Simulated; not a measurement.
A first try at the interaction energy of a dimer with the counterpoise correction of CH3FS, SMILES FCS, using the program through its Python package.

`ch3fs.py`
```python
"""Binding of a CH3FS dimer at a trial geometry."""

import dft as az

FIRST = [
    ("F", (0.6948, 0.1766, -1.2028)),
    ("C", (-0.0707, -0.4154, -0.2499)),
    ("S", (-0.8165, 0.8114, 0.8453)),
    ("H", (0.6847, -1.0607, 0.2957)),
    ("H", (-0.8481, -1.0137, -0.7436)),
    ("H", (0.3558, 1.502, 1.0554)),
]
SECOND = [
    ("F", (-1.3313, 1.7091, -4.5082)),
    ("C", (-0.9907, 0.4927, -4.0093)),
    ("S", (-1.2049, -0.805, -5.2465)),
    ("H", (-1.7187, 0.3759, -3.1484)),
    ("H", (0.0526, 0.531, -3.6684)),
    ("H", (-2.4681, -0.401, -5.6157)),
]

def energy(atoms, ghosts=()):
    molecule = az.Crystal.molecule()
    for symbol, xyz in atoms:
        molecule = molecule.atom(symbol, xyz)
    calc = (
        molecule.calculation()
        .basis(gaussian="def2-SVP")
        .correlation("MP2")
        .occupations("fermi_dirac", width=0.1)
    )
    deck = calc.input()
    if ghosts:
        deck = deck.set(az.key.basis.gaussian.ghost_atoms, [{"symbol": s, "position_ang": list(xyz)} for s, xyz in ghosts])
    return az.Session.from_dict(deck).plan().execute().report["free_energy_ev"]

# monomers in their own basis and in the basis of the dimer
both = energy(FIRST + SECOND)
alone = energy(FIRST) + energy(SECOND)
ghosted = energy(FIRST, SECOND) + energy(SECOND, FIRST)
print(f"dimer {both:.6f} eV")
print(f"interaction, uncorrected   {96.485332 * (both - alone):8.3f} kJ/mol")
print(f"interaction, counterpoise  {96.485332 * (both - ghosted):8.3f} kJ/mol")
print(f"basis-set superposition    {96.485332 * (alone - ghosted):8.3f} kJ/mol")
```

```console
$ python ch3fs.py
Traceback (most recent call last):
  File "ch3fs.py", line 38, in <module>
    both = energy(FIRST + SECOND)
  File "ch3fs.py", line 35, in energy
    return az.Session.from_dict(deck).plan().execute().report["free_energy_ev"]
           ~~~~~~~~~~~~~~~~~~~~^^^^^^
dft.RefusalError: invalid value for `basis.gaussian`: such a run doesn't read scf.occupations; remove what it names
$ echo $?
1
```

Why does it end like this?

The fault: in this program a Gaussian-basis run takes no smearing. The change:

```diff
--- before
+++ after
@@ -29,3 +29,2 @@
         .correlation("MP2")
-        .occupations("fermi_dirac", width=0.1)
     )
```

With that change:

```console
$ python ch3fs.py
dimer -29213.377035 eV
interaction, uncorrected     -9.353 kJ/mol
interaction, counterpoise    -2.542 kJ/mol
basis-set superposition       6.810 kJ/mol
```

Caveats:
- Total energies depend on the basis set; only differences at equal settings carry meaning.
- The dimer is a generated trial pose of unrelaxed monomers, not a minimum, so the figure is no binding energy, and the basis set is small.
- Finished in 5.7 s on 1 thread of Arm Neoverse V2 (shared host), peak memory 0.29 GiB.
